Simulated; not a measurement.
Geometry (Å), basis def2-TZVPD:
```xyz
4

Al    -0.08849     0.15670     0.36541
F     -1.32578    -0.90602    -0.15114
F      0.07325     1.39830    -0.80051
F      1.38035    -0.71862     0.42383
```

Output of a run of the program:

```
Functional definition: PBE0
integrals: 0.07 GiB planned
885 factors; their error is unknown
mean field: 0.82 GiB planned
mean field evaluation 1: about -14747.4562 eV, gradient 6.7e0 eV
mean field evaluation 2: about -14747.6261 eV, gradient 7.0e0 eV
mean field evaluation 4: about -14747.7747 eV, gradient 4.0e-1 eV
mean field evaluation 8: about -14747.8125 eV, gradient 5.3e-2 eV
mean field evaluation 16: about -14747.8125 eV, gradient 1.1e-5 eV
mean field -14747.81250738 eV, -541.9721132198 hartree, gradient 1.1e-5 eV, S^2 0.750644; 0 other end points of the search recorded, 0 dependent functions left out
the calculation of the forces begins
reference -14747.81255410 eV, -541.9721149366 hartree; 21, 20 occupied and 142, 143 virtual orbitals, 885 factors
Total energy: -14747.81255410 eV, -541.9721149366 hartree
Atom 0 at    -0.088490     0.156698     0.365406 Å, force     0.080184    -0.141824    -0.330822 eV/Å
Atom 1 at    -1.325782    -0.906021    -0.151139 Å, force     0.143207     0.150410     0.107176 eV/Å
Atom 2 at     0.073250     1.398299    -0.800506 Å, force    -0.030551    -0.135711     0.187830 eV/Å
Atom 3 at     1.380350    -0.718619     0.423835 Å, force    -0.192840     0.127125     0.035816 eV/Å
Dipole moment:     0.034276    -0.060700    -0.141545 e Å
```

### Question
Write an input that produces this run.

### Answer
This is not unique; one that fits is 
Input:
```yaml
crystal:
  periodic: [false, false, false]
  atoms:
    - {symbol: Al, position_ang: [-0.08848961, 0.15669812, 0.36540634]}
    - {symbol: F, position_ang: [-1.32578174, -0.90602136, -0.15113852]}
    - {symbol: F, position_ang: [0.07325047, 1.39829894, -0.80050560]}
    - {symbol: F, position_ang: [1.38034959, -0.71861932, 0.42383495]}
basis:
  gaussian:
    orbitals: def2-TZVPD
hamiltonian:
  xc: {name: PBE0}
total_charge: -1
magnetization: {spin_polarized: true, initial_magnetization: 1}
output: {forces: true}
```
